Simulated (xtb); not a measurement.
xtb input (GFN1-xTB):

```bash
xtb mol.xyz --gfn 1 --sp --chrg 0 --uhf 1
```
mol.xyz:
```
8

C      1.32056975     0.24404560     0.00357452
C      0.02503662     0.39748417    -0.00625528
H      1.77580417    -0.75008802     0.02216143
H      2.00843188     1.08316633    -0.00602326
C     -1.20712725    -0.39301893    -0.00053230
H     -0.98200093    -1.46922903     0.01806834
H     -1.82155905    -0.16328037     0.87335447
H     -1.81155081    -0.19163398    -0.88828261
```

End of the output:

```
         :::::::::::::::::::::::::::::::::::::::::::::::::::::
         ::                     SUMMARY                     ::
         :::::::::::::::::::::::::::::::::::::::::::::::::::::
         :: total energy              -8.912402893423 Eh    ::
         :: gradient norm              0.013222165646 Eh/a0 ::
         :: HOMO-LUMO gap              3.256920228842 eV    ::
         ::.................................................::
         :: SCC energy                -9.067022658259 Eh    ::
         :: -> electrostatic           0.000836065267 Eh    ::
         :: repulsion energy           0.156280667519 Eh    ::
         :: dispersion energy         -0.001660902683 Eh    ::
         :: halogen bond corr.         0.000000000000 Eh    ::
         :: add. restraining           0.000000000000 Eh    ::
         :: total charge              -0.000000000000 e     ::
         :::::::::::::::::::::::::::::::::::::::::::::::::::::

           -------------------------------------------------
          |                Property Printout                |
           -------------------------------------------------

    * Orbital Energies and Occupations

         #    Occupation            Energy/Eh            Energy/eV
      -------------------------------------------------------------
         1        2.0000           -0.6430303             -17.4977
         2        2.0000           -0.6268648             -17.0579
         3        2.0000           -0.5659511             -15.4003
         4        2.0000           -0.5413652             -14.7313
         5        2.0000           -0.5319416             -14.4749
         6        2.0000           -0.5230157             -14.2320
         7        2.0000           -0.4988065             -13.5732
         8        2.0000           -0.4301748             -11.7057
         9        1.0000           -0.3413119              -9.2876 (HOMO)
        10                         -0.2216222              -6.0306 (LUMO)
        11                         -0.1349484              -3.6721
        12                         -0.1074625              -2.9242
        13                         -0.0709442              -1.9305
        14                         -0.0653295              -1.7777
        15                         -0.0532323              -1.4485
        16                          0.1469155               3.9978
        17                          0.2433904               6.6230
Note: The following floating-point exceptions are signalling: IEEE_DENORMAL
normal termination of xtb
        18                          0.2664433               7.2503
        19                          0.3196947               8.6993
        20                          0.4011705              10.9164
       ...                                ...                  ...
        22                          0.6978110              18.9884
      -------------------------------------------------------------
                  HL-Gap            0.1196896 Eh            3.2569 eV
             Fermi-level           -0.3336052 Eh           -9.0779 eV

  Mulliken/CM5 charges         n(s)   n(p)   n(d)
     1C    -0.09079 -0.18752   1.036  3.055  0.000
     2C    -0.05430 -0.07342   1.181  2.873  0.000
     3H     0.04635  0.09812   0.954  0.000  0.000
     4H     0.03734  0.08975   0.963  0.000  0.000
     5C    -0.06098 -0.20308   1.001  3.060  0.000
     6H     0.04587  0.09683   0.954  0.000  0.000
     7H     0.03826  0.08965   0.962  0.000  0.000
     8H     0.03826  0.08965   0.962  0.000  0.000

Wiberg/Mayer (AO) data.
largest (>0.10) Wiberg bond orders for each atom

 ---------------------------------------------------------------------------
     #   Z sym  total        # sym  WBO       # sym  WBO       # sym  WBO
 ---------------------------------------------------------------------------
     1   6 C    3.990 --     2 C    2.052     4 H    0.955     3 H    0.919
     2   6 C    3.314 --     1 C    2.052     5 C    1.090
     3   1 H    0.997 --     1 C    0.919
     4   1 H    1.016 --     1 C    0.955
     5   6 C    3.997 --     2 C    1.090     7 H    0.966     8 H    0.966
                             6 H    0.944
     6   1 H    1.000 --     5 C    0.944
     7   1 H    1.015 --     5 C    0.966
     8   1 H    1.015 --     5 C    0.966
 ---------------------------------------------------------------------------

Topologies differ in total number of bonds
Writing topology from bond orders to xtbtopo.mol

 dipole moment from electron density (au)
     X       Y       Z
  -0.1260  -0.3624   0.0051  total (Debye):    0.975

           -------------------------------------------------
          | TOTAL ENERGY               -8.912402893423 Eh   |
          | GRADIENT NORM               0.013222165646 Eh/α |
          | HOMO-LUMO GAP               3.256920228842 eV   |
           -------------------------------------------------

------------------------------------------------------------------------
------------------------------------------------------------------------
 total:
 SCF:
```
